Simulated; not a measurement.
System: calcium atom, Ca (charge 0, singlet).

Parts of the frozen-core correlation energy in def2-TZVPPD (unnamed code hartree). Frozen orbitals: 9; correlated occupied orbitals by spin: 1 and 1; virtual: 26 and 26. No spin-orbit coupling. No relativistic terms. The restricted reference is unstable.

| term | value |
|---|---|
| reference (HF) | -676.74580 |
| MP2 opposite-spin | -0.01852 |
| MP2 same-spin | 0.00000 |
| CCSD correlation | -0.02835 |
| (T) | 0.00000 |
| T1 diagnostic | 0.013 |
| largest doubles amplitude | 0.125 |
